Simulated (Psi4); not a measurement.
# SiNH4 (SMILES [NH][SiH3]): UCCSD(T)/def2-TZVP

Aim: the vertical doublet–quartet gap of SiNH4 at UCCSD(T)/def2-TZVP, from 2 runs. 

The results are computed with Psi4 1.11.

1 further run of the same task is left out (set aside as unsound or not needed).

## (1) The system as given

SiNH4 has 6 atoms, charge 0, and is taken as a doublet. As SMILES, `[NH][SiH3]`. The coordinates come from a PBE0-D4/def2-TZVP relaxation.

Bond lengths: N1–Si2 1.753 Å, N1–H3 1.023 Å, Si2–H4 1.491 Å, Si2–H5 1.491 Å, Si2–H6 1.481 Å. Angles: N1–Si2–H4 110.8°, N1–Si2–H5 109.1°, N1–Si2–H6 109.3°, Si2–N1–H3 111.9°, H4–Si2–H5 108.6°, H4–Si2–H6 109.5°, H5–Si2–H6 109.5°.

## (2) A single-point energy at UCCSD(T)/def2-TZVP

The input, h4nsi.py:

```python
import psi4

psi4.set_memory(2200000000)
psi4.set_num_threads(1)
psi4.set_output_file('run.log', False)

geom = psi4.geometry("""
0 2
N      1.11890684    -1.57829926     1.71870591
Si    -0.38493721     0.65686880    -0.20786987
H      1.74383927    -3.10047365     0.70430093
H     -2.47667506    -0.53346968    -1.67335248
H      1.49193878     1.72305228    -2.01992825
H     -1.41370411     2.71137904     1.39121637
units au
symmetry c1
""")

options = {'basis': 'def2-TZVP', 'reference': 'uhf', 'puream': True, 'e_convergence': 1e-09, 'd_convergence': 1e-08, 'scf_type': 'pk', 'num_frozen_docc': 6, 'maxiter': 100}
psi4.set_options(options)

E = psi4.energy("ccsd(t)")
print('E =', round(E, 9))
```

Run with:

```sh
$ python h4nsi.py
```

run.log:

```text
[...]
  Running in c1 symmetry.
[...]
  Nuclear repulsion =   56.674425183042295
[...]
  Multiplicity = 2
[...]
  Nalpha       = 13
  Nbeta        = 12
[...]
    Number of basis functions: 92
[...]
   @UHF iter   1:  -345.53368206021008   -7.09700e-01   4.92346e-03 DIIS/ADIIS
[...]
   @UHF iter  17:  -345.71000059327201   -4.37694e-12   5.18730e-09 DIIS
[...]
   @S^2 Observed:                7.592246889E-01
[...]
    Orbital Energies [Eh]
    ---------------------
    Alpha Occupied:
       1A    -68.785223     2A    -15.585361     3A     -6.134010
       4A     -4.240518     5A     -4.240490     6A     -4.240062
       7A     -1.152469     8A     -0.723850     9A     -0.600213
      10A     -0.552301    11A     -0.504781    12A     -0.463128
      13A     -0.455010
    Alpha Virtual:
      14A      0.108609    15A      0.159068    16A      0.167814
      17A      0.181317    18A      0.193297    19A      0.275189
      20A      0.280974    21A      0.362091    22A      0.367954
      23A      0.381664    24A      0.394238    25A      0.422717
[...]
  @UHF Final Energy:  -345.71000059327201
   => Energetics <=
    Nuclear Repulsion Energy =             56.6744251830422954
    One-Electron Energy =                -590.1613678626854380
    Two-Electron Energy =                 187.7769420863710934
    Total Energy =                       -345.7100005932720137
  UHF NO Occupations:
  HONO-2 :   11  A 1.9992739
  HONO-1 :   12  A 1.9972017
[...]
 Multipole Moments:
 ------------------------------------------------------------------------------------
     Multipole            Electronic (a.u.)      Nuclear  (a.u.)        Total (a.u.)
 ------------------------------------------------------------------------------------
 L = 1.  Multiply by 2.5417464519 to convert [e a0] to [Debye]
 Dipole X            :          0.5015890           -0.5146409           -0.0130518
 Dipole Y            :         -0.7140530            0.5335579           -0.1804951
 Dipole Z            :          0.9763564           -1.5189854           -0.5426290
 Magnitude           :                                                    0.5720097
[...]
      * MP2 total energy                      = -345.998650227444102
[...]
      * CCSD total energy                     = -346.037569758119901
[...]
      * CCSD(T) total energy                     = -346.047571952653186
```

On the terminal:

```text
E = -346.047571953
```

Run time: 43 s. Hardware: 1 thread of AMD EPYC 9R45 (Zen 5), shared host; peak memory 0.83 GiB.

## (3) The quartet, same level

The input, h4nsi.xyz:

```xyz
6
H4NSi
N      0.592100    -0.835200     0.909500
Si    -0.203700     0.347600    -0.110000
H      0.922800    -1.640700     0.372700
H     -1.310600    -0.282300    -0.885500
H      0.789500     0.911800    -1.068900
H     -0.748100     1.434800     0.736200
```

The input, job.py:

```python
import psi4

psi4.set_memory(2200000000)
psi4.set_num_threads(1)
psi4.core.set_output_file('h4nsi.out', False)

with open('h4nsi.xyz') as f:
    atoms = ''.join(f.readlines()[2:])
mol = psi4.geometry('0 4\n' + atoms + 'symmetry c1')

psi4.set_options({
    'basis': 'def2-TZVP',
    'reference': 'uhf',
    'puream': True,
    'e_convergence': 1e-09,
    'd_convergence': 1e-08,
    'scf_type': 'pk',
    'num_frozen_docc': 6,
    'maxiter': 100,
})

result, w = psi4.energy("ccsd(t)", return_wfn=True)
print(f'total energy {result:.8f} hartree = {result * 27.211386:.5f} eV')
```

Run with:

```sh
$ python job.py
```

h4nsi.out:

```text
[...]
  Running in c1 symmetry.
[...]
  Nuclear repulsion =   56.674425113493072
[...]
  Multiplicity = 4
[...]
  Nalpha       = 14
  Nbeta        = 11
[...]
    Number of basis functions: 92
[...]
   @UHF iter   1:  -345.30551172265956   -4.81530e-01   3.80615e-03 ADIIS/DIIS
[...]
   @UHF iter  20:  -345.48570652203136   -8.75389e-12   7.19142e-09 DIIS
[...]
   @S^2 Observed:                3.766634835E+00
[...]
    Orbital Energies [Eh]
    ---------------------
    Alpha Occupied:
       1A    -68.821338     2A    -15.759528     3A     -6.170185
       4A     -4.280173     5A     -4.275356     6A     -4.275169
       7A     -1.339239     8A     -0.808867     9A     -0.759484
      10A     -0.698215    11A     -0.651259    12A     -0.503324
      13A     -0.502197    14A     -0.128126
    Alpha Virtual:
      15A      0.109242    16A      0.141633    17A      0.146612
      18A      0.171203    19A      0.260431    20A      0.261447
      21A      0.311260    22A      0.322859    23A      0.335332
      24A      0.346546    25A      0.389282    26A      0.393379
[...]
  @UHF Final Energy:  -345.48570652203136
   => Energetics <=
    Nuclear Repulsion Energy =             56.6744251134930721
    One-Electron Energy =                -588.3883635612044145
    Two-Electron Energy =                 186.2282319256800349
    Total Energy =                       -345.4857065220313643
  UHF NO Occupations:
  HONO-2 :   12  A 1.0000000
  HONO-1 :   13  A 1.0000000
[...]
 Multipole Moments:
 ------------------------------------------------------------------------------------
     Multipole            Electronic (a.u.)      Nuclear  (a.u.)        Total (a.u.)
 ------------------------------------------------------------------------------------
 L = 1.  Multiply by 2.5417464519 to convert [e a0] to [Debye]
 Dipole X            :          0.4233519           -0.5146409           -0.0912890
 Dipole Y            :         -0.1628333            0.5335579            0.3707246
 Dipole Z            :          2.2055899           -1.5189854            0.6866044
 Magnitude           :                                                    0.7856183
[...]
      * MP2 total energy                      = -345.745310581917579
[...]
      * CCSD total energy                     = -345.793154258188963
[...]
      * CCSD(T) total energy                     = -345.804447383072500
```

On the terminal:

```text
total energy -345.80444738 hartree = -9409.81830 eV
```

It took 45 s on 1 thread of AMD EPYC 9R45 (Zen 5), shared host; peak memory 0.88 GiB.

## (4) What came out

Level: UCCSD(T)/def2-TZVP, 6 core orbitals frozen.

| quantity | value |
| --- | --- |
| doublet: total energy | -346.04757 Eh |
| doublet: HOMO energy (Hartree–Fock orbitals) (highest over α and β) | -11.53 eV |
| doublet: LUMO energy (Hartree–Fock orbitals) (lowest over α and β) | 1.82 eV |
| doublet: correlation energy (6 core orbitals frozen) | -337.6 mEh |
| doublet: (T) correction | -10.00 mEh |
| doublet: ⟨S²⟩ of the reference determinant | 0.759 |
| doublet: T1 diagnostic | 0.021 |
| quartet: total energy | -345.80445 Eh |
| quartet: HOMO energy (Hartree–Fock orbitals) (highest over α and β) | -3.49 eV |
| quartet: LUMO energy (Hartree–Fock orbitals) (lowest over α and β) | -1.09 eV |
| quartet: correlation energy (6 core orbitals frozen) | -318.7 mEh |
| quartet: (T) correction | -11.29 mEh |
| quartet: ⟨S²⟩ of the reference determinant | 3.767 |
| quartet: T1 diagnostic | 0.073 |
| vertical energy of the quartet above the doublet | 6.616 eV |

At this shape the quartet lies 6.62 eV (153 kcal/mol) above the doublet. The triples (doublet) make up 3.0 % of the correlation energy. The T1 diagnostic (quartet) of 0.073 is above the customary mark for such species, so a single reference may not serve. The triples (quartet) make up 3.5 % of the correlation energy.
